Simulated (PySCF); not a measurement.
These 6 structures share the formula C3H5FO. The calculation used PySCF, PBE0-D3(BJ)/def2-SVP geometry optimisation, gas phase. Energies are electronic, without zero-point or thermal terms, for one conformer each. No frequencies were run at this level. Point groups hold within 0.08 Å.

**Question.** Order them by energy at this level, lowest first, and give relative energies in kcal/mol.
A. `[OH:1][C@@H:2]1[CH2:3][C@@H:4]1[F:5]` with H–O1–C2–C3 76°
B. `[CH3:1][O:2]/[CH:3]=[CH:4]/[F:5]` with C1–O2–C3–C4 0°
C. `[CH3:1][C@H:2]([F:3])[CH:4]=[O:5]` with C1–C2–C4–O5 -47°
D. `[CH2:1]=[C:2]([F:3])[O:4][CH3:5]` with C1–C2–O4–C5 180°
E. `[CH3:1][O:2]/[CH:3]=[CH:4]\[F:5]` with C1–O2–C3–C4 2°
F. `[F:1][CH:2]1[CH2:3][O:4][CH2:5]1` with F1–C2–C3–O4 -124°, C2–C3–O4–C5 8°, C3–O4–C5–C2 -8°, F1–C2–C5–O4 124°

**Answer.** C (0.0), D (14.2), A (19.2), F (20.2), E (22.9), B (23.0).

As drawn, the lowest has a C=O bond, which the highest lacks; the highest has a C=C bond outside aromatic rings, which the lowest lacks. Neighbours under 2.5 kcal/mol apart (O[C@@H]1C[C@@H]1F and FC1COC1; CO/C=C\F and CO/C=C/F) can change places with a better method, another conformer or zero-point energy. CO/C=C\F and CO/C=C/F are stereoisomers, 0.1 kcal/mol apart in the conformers taken.

```
           SMILES      E (Eh)  E rel (kcal/mol)  dipole (D)  point group      A, B, C (MHz)
     C[C@H](F)C=O  -291.84547               0.0        1.23           C1   8512, 4017, 2919
         C=C(F)OC  -291.82280              14.2        1.57            –  10271, 4384, 3134
O[C@@H]1C[C@@H]1F  -291.81487              19.2        1.59           C1   7681, 5359, 3802
          FC1COC1  -291.81333              20.2        1.22           Cs  11058, 4547, 3661
         CO/C=C\F  -291.80897              22.9        0.21            –   9198, 4292, 2983
         CO/C=C/F  -291.80882              23.0        2.03           Cs  17790, 2689, 2372
```

Cost: 6 timed runs behind this (PBE0-D3(BJ)/def2-SVP geometry optimisation; inputs of 10 atoms) needed 12 to 29 s of wall time each (median 24 s), on one thread of various Arm Neoverse and Intel Xeon processors (where recorded). Some hosts were shared with other jobs.
